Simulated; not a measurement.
System: C₅H₁₁O, charge 0, multiplicity 2. It need not be the lowest isomer of its formula. SMILES: [CH2]C(C)(C)OC
Structure (B3LYP-D3(BJ)/def2-TZVP minimum search):
```xyz
17

C     -0.3624    -1.2473    -0.9446
C     -0.3690    -0.1547     0.0732
C     -1.0516     1.1071    -0.4650
C     -1.0768    -0.6297     1.3497
O      0.9728     0.1272     0.5187
C      1.8699     0.6104    -0.4608
H      0.2929    -2.0965    -0.8041
H     -1.0933    -1.2802    -1.7406
H     -0.5926     1.4509    -1.3920
H     -2.1035     0.9036    -0.6706
H     -0.9915     1.9072     0.2737
H     -2.1150    -0.8885     1.1413
H     -1.0507     0.1637     2.0990
H     -0.5685    -1.5050     1.7531
H      1.8877    -0.0285    -1.3506
H      1.6327     1.6342    -0.7698
H      2.8587     0.6067    -0.0040
```
Charge 0, spin multiplicity 2.


Property: enthalpy of formation at 298 K (from the atomisation energy, B3LYP-D3(BJ)/def2-TZVP harmonic zero-point and thermal terms from the program, and the atoms' enthalpies of formation in the G2/97 table; no spin-orbit terms, and no core term in the frozen-core levels), in eV. Cores are frozen in the correlated levels unless marked. UHF or UKS for open shells. Spin-orbit coupling is left out. Non-relativistic. The coupled-cluster limit lacks core correlation, which all-electron functionals hold. CBS(X,Y): correlation extrapolated as X^-3; Hartree-Fock from the larger set. The bracket is a focal-point correction in the basis named.

| level | program | enthalpy of formation at 298 K (eV) |
|---|---|---|
| PBE0/6-31G* | unnamed code | -1.12 |
| PBE0/def2-SVP | unnamed code | -1.53 |
| CAM-B3LYP/def2-TZVPD | unnamed code | -0.77 |
| LC-wPBE-D4/def2-TZVPD | unnamed code + dftd4 | -1.06 |
| B2GP-PLYP-D4/def2-TZVPD | unnamed code + dftd4 | 0.17 |
| SCS-MP2/6-31G* | unnamed code | 4.93 |
| RI-MP2/CBS(cc-pVTZ,cc-pVQZ)+[CCSD(T)-MP2]/cc-pVTZ | unnamed code | -0.73 |
